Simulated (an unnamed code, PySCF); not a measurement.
Gas-phase reaction (SMILES): COC(C)C -> C[CH]C + C[O]; the C-O bond at the site shown breaks (other sites are not compared here).

Each molecule is optimised on its own at B3LYP-D3(BJ)/def2-TZVP (unnamed code), one conformer each, not searched for the lowest. Cores are frozen in the correlated levels unless marked. Open shells are spin-unrestricted. Spin-orbit coupling is left out. No relativistic terms. Basis-set limits of correlation are two-point, X^-3; Hartree-Fock from the larger set. [CCSD(T)-MP2]/basis is that difference in the basis named. Thermal terms are rigid-rotor harmonic-oscillator values from B3LYP-D3(BJ) frequencies (PySCF) at 298.15 K and 1 atm. 1 Eh = 627.5095 kcal/mol. Electronic entropy comes from spin alone.

```json
[
 {"species": "COC(C)C", "E, RI-MP2/CBS(cc-pVTZ,cc-pVQZ)+[CCSD(T)-MP2]/cc-pVTZ (unnamed code) (Eh)": "-233.38922", "E, wB97X-V/def2-TZVPD (unnamed code) (Eh)": "-233.67943", "H - E (Eh)": "0.14345", "G - E (Eh)": "0.10575"},
 {"species": "C[CH]C", "E, RI-MP2/CBS(cc-pVTZ,cc-pVQZ)+[CCSD(T)-MP2]/cc-pVTZ (unnamed code) (Eh)": "-118.30800", "E, wB97X-V/def2-TZVPD (unnamed code) (Eh)": "-118.47915", "H - E (Eh)": "0.09378", "G - E (Eh)": "0.06039"},
 {"species": "C[O]", "E, RI-MP2/CBS(cc-pVTZ,cc-pVQZ)+[CCSD(T)-MP2]/cc-pVTZ (unnamed code) (Eh)": "-114.93260", "E, wB97X-V/def2-TZVPD (unnamed code) (Eh)": "-115.05883", "H - E (Eh)": "0.04008", "G - E (Eh)": "0.01316"}
]
```

**Question.** Work out ΔE and ΔH, ΔG, ΔS and the equilibrium constant at 298.15 K at the first level, then ΔH at the second.

**Answer.** 
1. ΔE = [(-118.30800) + (-114.93260)] - [(-233.38922)] = 0.14862 Eh = 93.3 kcal/mol at RI-MP2/CBS(cc-pVTZ,cc-pVQZ)+[CCSD(T)-MP2]/cc-pVTZ.
2. The terms H - E add up to -0.00959 Eh, so ΔH = (0.14862 + (-0.00959))×627.5095 = 87.2 kcal/mol.
3. The terms G - E add up to -0.03220 Eh, so ΔG = 73.1 kcal/mol, and ΔS = (-0.00959 - (-0.03220))×627509.5/298.15 = 47.6 cal/(mol K).
4. log10 K = -ΔG/(RT ln 10) = -53.6, with RT ln 10 = 1.3642 kcal/mol.
5. With ΔH and ΔS taken as constant, ΔG changes sign near ΔH/ΔS = 1830 K, a rough figure that leaves out heat capacities.
6. At wB97X-V/def2-TZVPD the same steps give ΔE = 88.8 and ΔH = 82.7 kcal/mol, a shift of -4.5 from the first level.
7. Tabulated enthalpies of formation (COC(C)C -60.2 kcal/mol, CRC Handbook; C[CH]C 21.5 kcal/mol, G2/97 table; C[O] 4.1 kcal/mol, G2/97 table) give ΔH = 85.8, so the errors are +1.4 and -3.1 kcal/mol; the tables hold anharmonic motion, scalar relativity, spin-orbit effects, and any other conformers, which both levels lack, and core correlation, which the frozen-core level lacks. G2/97 and CRC values are older and not checked against later work.
